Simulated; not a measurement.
PbS (rock salt, Fm-3m), DFT-PBE+D3(BJ) with PAW potentials, all energies at zero smearing, with the estimated change up to a 700 eV cutoff added, with one set of potentials and settings (totals compare only within such a set). Cell of 2 atoms (1 Pb, 1 S): -12810.253 eV.

```json
[
 {"element": "Pb", "reference phase": "Fm-3m, 1 atoms in the cell", "E (eV/atom)": "-11906.8168"},
 {"element": "S", "reference phase": "Fddd, 32 atoms in the cell", "E (eV/atom)": "-902.2562"}
]
```

Formation energy per atom, worked out: (-12810.253 − 1×(-11906.8168) − 1×(-902.2562))/2 = -0.590 eV/atom (-57 kJ per mol of atoms), at 0 K, without zero-point energy or fitted corrections.

Measured, for comparison: ΔH_f (eV/atom) -0.51 [room temperature; 298 K; as given in McBride, Gordon, Reno, NASA TM-4513 (1993)] against -0.59. The calculation is for a static lattice.

The cell was relaxed with PBE+D3(BJ) under the symmetry of its start; of distortions, only those at the zone centre were tested. The references are the lowest solids computed at this level, not always the standard phases. Scalar-relativistic: spin–orbit coupling is off unless named, which matters more the heavier the elements.

Potentials: the later of the program's two PAW sets.
